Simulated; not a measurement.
The gradient vanishes at this geometry of AlF3.

```xyz
4

Al     0.0000     0.0001     0.0001
F     -1.3871    -0.8876     0.0309
F     -0.0114     1.5244    -0.6236
F      1.3985    -0.6369     0.5927
```
Charge 0, spin multiplicity 1.

Task: Is this stationary point a minimum or a saddle point for PBE-D3(BJ)/def2-TZVP, restricted as run? Give the evidence from the Hessian.

Result: Minimum. Harmonic wavenumbers (cm⁻¹): 237, 237, 284, 665, 922, 922. The finite-difference Hessian keeps the D3 coordination weights fixed.
